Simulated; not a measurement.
## CrRe₃: from a trial structure to a relaxed crystal

Level of theory: DFT PBE, scalar-relativistic, plane waves, PAW. Cutoff 420 eV, Γ-centred k mesh, Gaussian smearing, no spin polarisation in the final step.

The start puts CrRe₃ on the Li3N structure type (P6/mmm, No. 191), with Cr in place of N, Re in place of Li, at a guessed volume.

```yaml
crystal:
  lattice:
    - [4.01283, 0.00000, 0.00000]
    - [-2.00642, 3.47522, 0.00000]
    - [0.00000, 0.00000, 4.23513]
  atoms:
    - { symbol: Cr, position: [0.00000, 0.00000, 0.00000] }
    - { symbol: Re, position: [0.00000, 0.00000, 0.50000] }
    - { symbol: Re, position: [0.33333, 0.66667, 0.00000] }
    - { symbol: Re, position: [0.66667, 0.33333, 0.00000] }
```

Cell and atoms relax at zero pressure; the relaxation can't lower the symmetry of the start. After a coarse first stage the cell is made exact in the group found at 0.06 Å.

Formation energies are uncorrected and refer to the elements' standard structures at the same level.

Task: Which crystal results?

Result: It keeps P6/mmm (No. 191). The result has the Li3N structure. Conventional cell: a = 4.393 Å, c = 4.383 Å. Around Cr lie 2 Re at 2.19 Å and 6 Re at 2.54 Å; Re on Wyckoff site b (1 atom of the primitive cell) has 2 Cr at 2.19 Å; Re on Wyckoff site c (2 atoms of the primitive cell) is coordinated by 3 Cr at 2.54 Å and 3 Re at 2.54 Å.

```
Cr Re
1.0
     4.39327    0.00000    0.00000
    -2.19663    3.80468    0.00000
     0.00000    0.00000    4.38271
Cr Re
1 3
Direct
  0.00000 0.00000 0.00000
  0.00000 0.00000 0.50000
  0.33333 0.66667 0.00000
  0.66667 0.33333 0.00000
```

Task: What are its volume, energy, density and gap?

Result: The volume per atom is 18.31 Å³ and the density is 13.84 g/cm³. The energy over the elements is 1.79 eV/atom. The gap on the 12×12×10 mesh is 0 eV (a metal).

The final run used a 12×12×10 mesh on its 4-atom cell and 0.10 eV smearing. For metals, differences of a few meV/atom aren't resolved. Spin–orbit coupling is left out. Symmetry constrained the relaxation, so the result can be a saddle point.

Cost: 3 runs of about 2 core-minutes in all, on Arm Neoverse V1 (shared hosts).